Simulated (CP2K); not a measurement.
# BLYP-D3(BJ)/DZVP-MOLOPT-SR-GTH (core potential) run of C2F3N (cyanotrifluoromethane)

Aim: the energy change on altering one bond length of C2F3N (cyanotrifluoromethane) at BLYP-D3(BJ)/DZVP-MOLOPT-SR-GTH (core potential), from 2 runs. 

The calculation is run with CP2K 2026.2.

2 further runs of the same task are left out: 1 that didn't finish, 1 set aside as unsound or not needed.

### Step 1. The structure to begin with

C2F3N has 6 atoms, charge 0, and is taken as a singlet. SMILES: `N#CC(F)(F)F`. The coordinates come from a PBE0-D4/def2-TZVP relaxation.

Bond lengths: N1–C2 1.146 Å, C2–C3 1.481 Å, C3–F4 1.326 Å, C3–F5 1.326 Å, C3–F6 1.326 Å. Angles: N1–C2–C3 180.0°, C2–C3–F4 110.1°, C2–C3–F5 110.1°, C2–C3–F6 110.1°, F4–C3–F5 108.8°, F4–C3–F6 108.8°, F5–C3–F6 108.8°.

### Step 2. The energy at BLYP-D3(BJ)/DZVP-MOLOPT-SR-GTH (core potential)

Contents of run.inp:

```
&FORCE_EVAL
    METHOD QUICKSTEP
    &DFT
        BASIS_SET_FILE_NAME BASIS_MOLOPT
        POTENTIAL_FILE_NAME GTH_POTENTIALS
        ! Quickstep
        &QS
            METHOD GPW
            EPS_DEFAULT 1.0E-10
        &END QS
        ! plane-wave cutoff in Ry
        &MGRID
            CUTOFF 400
            REL_CUTOFF 50
            NGRIDS 4
        &END MGRID
        &POISSON
            PERIODIC NONE
            POISSON_SOLVER MULTIPOLE
        &END POISSON
        ! SCF settings
        &SCF
            SCF_GUESS ATOMIC
            EPS_SCF 1.0E-06
            MAX_SCF 30
            &OT
                MINIMIZER DIIS
                PRECONDITIONER FULL_SINGLE_INVERSE
            &END OT
            &OUTER_SCF
                EPS_SCF 1.0E-06
                MAX_SCF 10
            &END OUTER_SCF
        &END SCF
        ! exchange and correlation
        &XC
            &XC_FUNCTIONAL BLYP
            &END XC_FUNCTIONAL
            &VDW_POTENTIAL
                POTENTIAL_TYPE PAIR_POTENTIAL
                &PAIR_POTENTIAL
                    TYPE DFTD3(BJ)
                    PARAMETER_FILE_NAME dftd3.dat
                    REFERENCE_FUNCTIONAL BLYP
                    R_CUTOFF 15
                &END PAIR_POTENTIAL
            &END VDW_POTENTIAL
        &END XC
        ! extra output
        &PRINT
            &MOMENTS
                PERIODIC F
                REFERENCE COM
                MAX_MOMENT 1
            &END MOMENTS
            &MO_CUBES
                NLUMO 3
                NHOMO -1
                WRITE_CUBE F
            &END MO_CUBES
            &HIRSHFELD OFF
            &END HIRSHFELD
        &END PRINT
    &END DFT
    ! atoms, cell and kinds
    &SUBSYS
        &CELL
            ABC 9.3 9.9 9
            PERIODIC NONE
        &END CELL
        &COORD
            N      1.022100    -1.705100     0.893500
            C      0.486200    -0.810600     0.417800
            C     -0.206400     0.345600    -0.197200
            F     -1.316000    -0.055800    -0.802300
            F      0.581500     0.927000    -1.091500
            F     -0.525200     1.234800     0.733600
        &END COORD
        &TOPOLOGY
            &CENTER_COORDINATES
            &END CENTER_COORDINATES
        &END TOPOLOGY
        &KIND N
            BASIS_SET DZVP-MOLOPT-SR-GTH-q5
            POTENTIAL GTH-BLYP-q5
        &END KIND
        &KIND C
            BASIS_SET DZVP-MOLOPT-SR-GTH-q4
            POTENTIAL GTH-BLYP-q4
        &END KIND
        &KIND F
            BASIS_SET DZVP-MOLOPT-SR-GTH-q7
            POTENTIAL GTH-BLYP-q7
        &END KIND
    &END SUBSYS
&END FORCE_EVAL

&GLOBAL
    PROJECT_NAME run
    RUN_TYPE ENERGY
    PRINT_LEVEL MEDIUM
&END GLOBAL
```

Started as:

```sh
$ OMP_NUM_THREADS=1 cp2k.psmp -i run.inp > run.out 2>&1
```

The log of the run:

```text
CP2K| version string:                                       CP2K version 2026.2
[...]
 GLOBAL| Method name                                                        CP2K
[...]
 GLOBAL| Run type                                                         ENERGY
[...]
 DFT| Spin restricted Kohn-Sham (RKS) calculation                            RKS
 DFT| Multiplicity                                                             1
[...]
 DFT| Charge                                                                   0
[...]
 FUNCTIONAL| BECKE88:
 FUNCTIONAL| LYP:
[...]
 QS| Method:                                                                 GPW
[...]
 QS| Density cutoff [a.u.]:                                                200.0
[...]
 QS| Relative density cutoff [a.u.]:                                        25.0
[...]
                             - Atoms:                                          6
[...]
                             - Spherical basis functions:                     78
[...]
 Number of electrons:                                                         34
[...]
     1 OT DIIS     0.80E-01    0.8     0.15211021       -91.2945441342 -9.13E+01
[...]
     3 OT DIIS     0.80E-01    0.8     0.00000071       -93.9452252736 -4.79E-10
  *** SCF run converged in     3 steps ***
[...]
  Overlap energy of the core charge distribution:               0.00000830127116
  Self energy of the core charge distribution:               -245.55363709390195
  Core Hamiltonian energy:                                     70.11434871852767
  Hartree energy:                                             101.33141785137343
  Exchange-correlation energy:                                -19.83023691280662
  Dispersion energy:                                           -0.00712613808385
  Total energy:                                               -93.94522527362015
[...]
                     Mulliken Population Analysis
 #  Atom  Element  Kind  Atomic population                           Net charge
       1     N        1          5.413255                             -0.413255
       2     C        2          3.600746                              0.399254
       3     C        2          3.703070                              0.296930
       4     F        3          7.094297                             -0.094297
       5     F        3          7.094627                             -0.094627
       6     F        3          7.094005                             -0.094005
 # Total charge                             34.000000                  0.000000
[...]
  Dipole moment [Debye]
    X= -0.6712185E+00 Y=  0.1122362E+01 Z= -0.5937382E+00  Total=      1.4362298
[...]
 HOMO - LUMO gap [eV] :    7.693803
 ENERGY| Total FORCE_EVAL ( QS ) energy [hartree]            -93.945225273620153
[...]
```

Wall time 29 s (1 thread of Arm Neoverse V1, shared host); peak memory 0.75 GiB.

### Step 3. The distorted shape

Contents of job.inp:

```
&global
   project job
   run_type ENERGY
   print_level MEDIUM
&end
&force_eval
   method QUICKSTEP
   &dft
      basis_set_file_name BASIS_MOLOPT
      potential_file_name GTH_POTENTIALS
      &qs
         method GPW
         eps_default 1.0E-10
      &end
      &mgrid
         cutoff 400
         rel_cutoff 50
         ngrids 4
      &end
      &poisson
         periodic NONE
         poisson_solver MULTIPOLE
      &end
      &scf
         scf_guess ATOMIC
         eps_scf 1.0E-06
         max_scf 40
         &ot
            minimizer CG
            preconditioner FULL_SINGLE_INVERSE
         &end
         &outer_scf
            eps_scf 1.0E-06
            max_scf 10
         &end
      &end
      &xc
         &xc_functional BLYP
         &end
         &vdw_potential
            potential_type PAIR_POTENTIAL
            &pair_potential
               type DFTD3(BJ)
               parameter_file_name dftd3.dat
               reference_functional BLYP
               r_cutoff 15
            &end
         &end
      &end
      &print
         &moments
            periodic F
            reference COM
            max_moment 1
         &end
         &mo_cubes
            nlumo 3
            nhomo -1
            write_cube F
         &end
         &hirshfeld OFF
         &end
      &end
   &end
   &subsys
      &cell
         abc 9.5 10.1 9.7
         periodic NONE
      &end
      &coord
         UNIT bohr
         N      0.7403682    -4.1011139     3.0404446
         C     -0.2723360    -2.4107539     2.1415019
         C     -1.5811603    -0.2258525     0.9793203
         F     -3.6780004    -0.9843886    -0.1641529
         F      1.0988757     1.7517761    -2.0626361
         F     -2.1836050     1.4544920     2.7382774
      &end
      &topology
         &center_coordinates
         &end
      &end
      &kind N
         basis_set DZVP-MOLOPT-SR-GTH-q5
         potential GTH-BLYP-q5
      &end
      &kind C
         basis_set DZVP-MOLOPT-SR-GTH-q4
         potential GTH-BLYP-q4
      &end
      &kind F
         basis_set DZVP-MOLOPT-SR-GTH-q7
         potential GTH-BLYP-q7
      &end
   &end
&end
```

Started as:

```sh
$ OMP_NUM_THREADS=1 cp2k.psmp -i job.inp > job.out 2>&1
```

The log of the run:

```text
CP2K| version string:                                       CP2K version 2026.2
[...]
 GLOBAL| Method name                                                        CP2K
[...]
 GLOBAL| Run type                                                         ENERGY
[...]
 DFT| Spin restricted Kohn-Sham (RKS) calculation                            RKS
 DFT| Multiplicity                                                             1
[...]
 DFT| Charge                                                                   0
[...]
 FUNCTIONAL| BECKE88:
 FUNCTIONAL| LYP:
[...]
 QS| Method:                                                                 GPW
[...]
 QS| Density cutoff [a.u.]:                                                200.0
[...]
 QS| Relative density cutoff [a.u.]:                                        25.0
[...]
                             - Atoms:                                          6
[...]
                             - Spherical basis functions:                     78
[...]
 Number of electrons:                                                         34
[...]
     1 OT CG       0.80E-01    0.8     0.16555099       -91.4460542081 -9.14E+01
[...]
    37 OT CG       0.24E+00    0.9     0.00000089       -93.8170281248 -2.54E-10
  *** SCF run converged in    37 steps ***
[...]
  Overlap energy of the core charge distribution:               0.00000829710126
  Self energy of the core charge distribution:               -245.55363709390195
  Core Hamiltonian energy:                                     69.29840331459101
  Hartree energy:                                             102.03157723118287
  Exchange-correlation energy:                                -19.58621409720567
  Dispersion energy:                                           -0.00716577655300
  Total energy:                                               -93.81702812478549
[...]
                     Mulliken Population Analysis
 #  Atom  Element  Kind  Atomic population                           Net charge
       1     N        1          5.335062                             -0.335062
       2     C        2          3.609579                              0.390421
       3     C        2          3.649592                              0.350408
       4     F        3          7.020342                             -0.020342
       5     F        3          7.366262                             -0.366262
       6     F        3          7.019163                             -0.019163
 # Total charge                             34.000000                 -0.000000
[...]
  Dipole moment [Debye]
    X= -0.2692723E+01 Y= -0.7954669E+00 Z=  0.2035790E+01  Total=      3.4681357
[...]
 HOMO - LUMO gap [eV] :    1.195595
 ENERGY| Total FORCE_EVAL ( QS ) energy [hartree]            -93.817028124785494
[...]
```

Run time: 49 s. Hardware: 1 thread of Arm Neoverse V1, shared host; peak memory 0.78 GiB.

### Step 4. What came out

Level: BLYP-D3(BJ)/DZVP-MOLOPT-SR-GTH (core potential).

| quantity | value |
| --- | --- |
| first shape: total energy | -93.94523 Eh |
| first shape: dipole moment | 1.44 D |
| first shape: HOMO energy | -9.39 eV |
| first shape: LUMO energy | -1.69 eV |
| first shape: HOMO–LUMO gap | 7.69 eV |
| first shape: dispersion energy | -18.71 kJ/mol |
| distorted shape: total energy | -93.81703 Eh |
| distorted shape: dipole moment | 3.47 D |
| distorted shape: HOMO energy | -7.76 eV |
| distorted shape: LUMO energy | -6.56 eV |
| distorted shape: HOMO–LUMO gap | 1.20 eV |
| distorted shape: dispersion energy | -18.81 kJ/mol |
| energy change with the C3–F5 bond stretched from 1.326 to 2.387 Å | 3.488 eV |

**Reading.** One bond (distorted shape) is far stretched, which a spin-restricted single reference describes badly; a broken-symmetry solution may lie lower. With the C3–F5 bond stretched from 1.326 to 2.387 Å the energy rises by 3.49 eV (337 kJ/mol). The first shape isn't relaxed at this level, so the change isn't measured from a minimum. A restricted reference can't describe the breaking bond well at this length.
